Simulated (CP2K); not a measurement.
# H2O3 (trioxidane) at BLYP-D3(BJ)/DZVP-MOLOPT-SR-GTH (core potential)

Aim: the energy change on altering one bond length of H2O3 (trioxidane) at BLYP-D3(BJ)/DZVP-MOLOPT-SR-GTH (core potential), from 2 runs. 

Program for the calculation: CP2K 2026.2.

1 further run of the same task is left out (set aside as unsound or not needed).

## (1) The molecule

H2O3: 5 atoms, total charge 0, spin state singlet. As SMILES, `OOO`. The coordinates come from a PBE0-D4/def2-TZVP relaxation. This is a higher conformer, about 11 kJ/mol above the lowest found by a separate search.

Bond lengths: O1–O2 1.403 Å, O2–O3 1.403 Å, O1–H4 0.968 Å, O3–H5 0.968 Å. Angles: O1–O2–O3 108.0°, O2–O1–H4 102.8°, O2–O3–H5 102.8°.

## (2) The energy at BLYP-D3(BJ)/DZVP-MOLOPT-SR-GTH (core potential)

File qs.inp:

```
&GLOBAL
    PROJECT qs
    RUN_TYPE ENERGY
    PRINT_LEVEL MEDIUM
&END GLOBAL

&FORCE_EVAL
    METHOD Quickstep
    &DFT
        BASIS_SET_FILE_NAME BASIS_MOLOPT
        POTENTIAL_FILE_NAME GTH_POTENTIALS
        CHARGE 0
        MULTIPLICITY 1
        # Quickstep
        &QS
            METHOD GPW
            EPS_DEFAULT 1.0E-10
        &END QS
        &MGRID
            CUTOFF 400
            REL_CUTOFF 50
            NGRIDS 4
        &END MGRID
        # isolated system
        &POISSON
            PERIODIC NONE
            POISSON_SOLVER MULTIPOLE
        &END POISSON
        # self-consistent field
        &SCF
            SCF_GUESS ATOMIC
            EPS_SCF 1.0E-06
            MAX_SCF 100
            ADDED_MOS 10
            &DIAGONALIZATION
                ALGORITHM STANDARD
            &END DIAGONALIZATION
            &MIXING
                METHOD DIRECT_P_MIXING
                ALPHA 0.4
            &END MIXING
        &END SCF
        &XC
            &XC_FUNCTIONAL BLYP
            &END XC_FUNCTIONAL
            &VDW_POTENTIAL
                POTENTIAL_TYPE PAIR_POTENTIAL
                &PAIR_POTENTIAL
                    TYPE DFTD3(BJ)
                    PARAMETER_FILE_NAME dftd3.dat
                    REFERENCE_FUNCTIONAL BLYP
                    R_CUTOFF 15
                &END PAIR_POTENTIAL
            &END VDW_POTENTIAL
        &END XC
        &PRINT
            &MOMENTS
                PERIODIC F
                REFERENCE COM
                MAX_MOMENT 1
            &END MOMENTS
            &MO ON
                ENERGIES T
                OCCUPATION_NUMBERS T
                NDIGITS 6
                &EACH
                    QS_SCF 0
                &END EACH
                ADD_LAST NUMERIC
            &END MO
            &HIRSHFELD OFF
            &END HIRSHFELD
        &END PRINT
    &END DFT
    &SUBSYS
        # vacuum box
        &CELL
            ABC [angstrom] 9.5 8.5 8.5
            PERIODIC NONE
        &END CELL
        &COORD
            SCALED T
            O    0.40181526   0.41281353   0.47780529
            O    0.48967526   0.49003588   0.58561353
            O    0.62722684   0.48729824   0.52571235
            H    0.36580579   0.49848059   0.41438647
            H    0.63419421   0.58718647   0.47146882
        &END COORD
        &KIND O
            BASIS_SET DZVP-MOLOPT-SR-GTH-q6
            POTENTIAL GTH-BLYP-q6
        &END KIND
        &KIND H
            BASIS_SET DZVP-MOLOPT-SR-GTH-q1
            POTENTIAL GTH-BLYP-q1
        &END KIND
    &END SUBSYS
&END FORCE_EVAL
```

On the command line:

```console
OMP_NUM_THREADS=1 cp2k.psmp qs.inp > qs.out
```

Standard output:

```text
CP2K| version string:                                       CP2K version 2026.2
[...]
 GLOBAL| Method name                                                        CP2K
[...]
 GLOBAL| Run type                                                         ENERGY
[...]
 DFT| Spin restricted Kohn-Sham (RKS) calculation                            RKS
 DFT| Multiplicity                                                             1
[...]
 DFT| Charge                                                                   0
[...]
 FUNCTIONAL| BECKE88:
 FUNCTIONAL| LYP:
[...]
 QS| Method:                                                                 GPW
[...]
 QS| Density cutoff [a.u.]:                                                200.0
[...]
 QS| Relative density cutoff [a.u.]:                                        25.0
[...]
                             - Atoms:                                          5
[...]
                             - Spherical basis functions:                     49
[...]
 Number of electrons:                                                         20
[...]
     1 P_Mix/Diag. 0.40E+00    0.5     0.71016917       -48.9972019773 -4.90E+01
[...]
    14 DIIS/Diag.  0.77E-06    0.5     0.00000070       -49.0628373949 -7.32E-13
  *** SCF run converged in    14 steps ***
[...]
  Overlap energy of the core charge distribution:               0.00000004124026
  Self energy of the core charge distribution:               -127.97995280738455
  Core Hamiltonian energy:                                     36.50566378709803
  Hartree energy:                                              53.50716933078316
  Exchange-correlation energy:                                -11.09275321298502
  Dispersion energy:                                           -0.00296453362019
  Total energy:                                               -49.06283739486830
[...]
                     Mulliken Population Analysis
 #  Atom  Element  Kind  Atomic population                           Net charge
       1     O        1          6.126499                             -0.126499
       2     O        1          6.054794                             -0.054794
       3     O        1          6.126021                             -0.126021
       4     H        2          0.846321                              0.153679
       5     H        2          0.846365                              0.153635
 # Total charge                             20.000000                 -0.000000
[...]
  Dipole moment [Debye]
    X= -0.3704373E+00 Y=  0.2412640E+01 Z= -0.1802653E+01  Total=      3.0344044
 ENERGY| Total FORCE_EVAL ( QS ) energy [hartree]            -49.062837394868303
[...]
```

Run time: 7.8 s. Hardware: 1 thread of Arm Neoverse V2, shared host; peak memory 0.63 GiB.

## (3) The distorted shape

File job.inp:

```
&GLOBAL
   PROJECT_NAME job
   RUN_TYPE ENERGY
   PRINT_LEVEL MEDIUM
&END

&FORCE_EVAL
   METHOD QUICKSTEP
   &DFT
      BASIS_SET_FILE_NAME BASIS_MOLOPT
      POTENTIAL_FILE_NAME GTH_POTENTIALS
      &QS
         METHOD GPW
         EPS_DEFAULT 1.0E-10
      &END
      &MGRID
         CUTOFF 400
         REL_CUTOFF 50
         NGRIDS 4
      &END
      &POISSON
         PERIODIC NONE
         POISSON_SOLVER MULTIPOLE
      &END
      &SCF
         SCF_GUESS ATOMIC
         EPS_SCF 1.0E-06
         MAX_SCF 30
         &OT
            MINIMIZER DIIS
            PRECONDITIONER FULL_SINGLE_INVERSE
         &END
         &OUTER_SCF
            EPS_SCF 1.0E-06
            MAX_SCF 10
         &END
      &END
      &XC
         &XC_FUNCTIONAL BLYP
         &END
         &VDW_POTENTIAL
            POTENTIAL_TYPE PAIR_POTENTIAL
            &PAIR_POTENTIAL
               TYPE DFTD3(BJ)
               PARAMETER_FILE_NAME dftd3.dat
               REFERENCE_FUNCTIONAL BLYP
               R_CUTOFF 15
            &END
         &END
      &END
      &PRINT
         &MOMENTS
            PERIODIC F
            REFERENCE COM
            MAX_MOMENT 1
         &END
         &MO_CUBES
            NLUMO 1
            NHOMO -1
            WRITE_CUBE F
         &END
         &HIRSHFELD OFF
         &END
      &END
   &END
   &SUBSYS
      &CELL
         ABC 9.6 9.2 8.5
         PERIODIC NONE
      &END
      &COORD
         O     -1.021274    -1.379236     0.222740
         O     -0.186604    -0.722846     1.139110
         O      1.120136    -0.746116     0.629950
         H     -1.363364    -0.651066    -0.316320
         H      1.239280     0.782200    -0.199990
      &END
      &TOPOLOGY
         &CENTER_COORDINATES
         &END
      &END
      &KIND O
         BASIS_SET DZVP-MOLOPT-SR-GTH-q6
         POTENTIAL GTH-BLYP-q6
      &END
      &KIND H
         BASIS_SET DZVP-MOLOPT-SR-GTH-q1
         POTENTIAL GTH-BLYP-q1
      &END
   &END
&END
```

On the command line:

```console
OMP_NUM_THREADS=1 cp2k.psmp job.inp > job.out
```

Standard output:

```text
CP2K| version string:                                       CP2K version 2026.2
[...]
 GLOBAL| Method name                                                        CP2K
[...]
 GLOBAL| Run type                                                         ENERGY
[...]
 DFT| Spin restricted Kohn-Sham (RKS) calculation                            RKS
 DFT| Multiplicity                                                             1
[...]
 DFT| Charge                                                                   0
[...]
 FUNCTIONAL| BECKE88:
 FUNCTIONAL| LYP:
[...]
 QS| Method:                                                                 GPW
[...]
 QS| Density cutoff [a.u.]:                                                200.0
[...]
 QS| Relative density cutoff [a.u.]:                                        25.0
[...]
                             - Atoms:                                          5
[...]
                             - Spherical basis functions:                     49
[...]
 Number of electrons:                                                         20
[...]
     1 OT DIIS     0.80E-01    0.5     0.28478482       -46.9672020252 -4.70E+01
[...]
    28 OT DIIS     0.80E-01    0.6     0.00000090       -48.9476174189 -2.56E-11
  *** SCF run converged in    28 steps ***
[...]
  Overlap energy of the core charge distribution:               0.00000002062221
  Self energy of the core charge distribution:               -127.97995280738455
  Core Hamiltonian energy:                                     36.05878985730914
  Hartree energy:                                              53.90136426853336
  Exchange-correlation energy:                                -10.92447384254653
  Dispersion energy:                                           -0.00334491544442
  Total energy:                                               -48.94761741891080
[...]
                     Mulliken Population Analysis
 #  Atom  Element  Kind  Atomic population                           Net charge
       1     O        1          6.122452                             -0.122452
       2     O        1          6.009173                             -0.009173
       3     O        1          6.268216                             -0.268216
       4     H        2          0.848200                              0.151800
       5     H        2          0.751959                              0.248041
 # Total charge                             20.000000                 -0.000000
[...]
  Dipole moment [Debye]
    X= -0.6342104E+00 Y=  0.2554369E+01 Z= -0.1776483E+01  Total=      3.1753609
[...]
 HOMO - LUMO gap [eV] :    2.761373
 ENERGY| Total FORCE_EVAL ( QS ) energy [hartree]            -48.947617418910802
[...]
```

Run time: 33 s. Hardware: 1 thread of Arm Neoverse V2, shared host; peak memory 0.69 GiB.

## (4) Outcome

Level: BLYP-D3(BJ)/DZVP-MOLOPT-SR-GTH (core potential).

| quantity | value |
| --- | --- |
| first shape: total energy | -49.06284 Eh |
| first shape: dipole moment | 3.03 D |
| first shape: HOMO energy | -6.62 eV |
| first shape: LUMO energy | -0.88 eV |
| first shape: HOMO–LUMO gap | 5.74 eV |
| first shape: dispersion energy | -7.78 kJ/mol |
| distorted shape: total energy | -48.94762 Eh |
| distorted shape: dipole moment | 3.18 D |
| distorted shape: HOMO energy | -6.44 eV |
| distorted shape: LUMO energy | -3.67 eV |
| distorted shape: HOMO–LUMO gap | 2.76 eV |
| distorted shape: dispersion energy | -8.78 kJ/mol |
| energy change with the O3–H5 bond stretched from 0.968 to 1.743 Å | 3.135 eV |

In words: One bond (distorted shape) is far stretched, which a spin-restricted single reference describes badly; a broken-symmetry solution may lie lower. With the O3–H5 bond stretched from 0.968 to 1.743 Å the energy rises by 3.14 eV (303 kJ/mol). The first shape isn't relaxed at this level, so the change isn't measured from a minimum. A restricted reference can't describe the breaking bond well at this length.
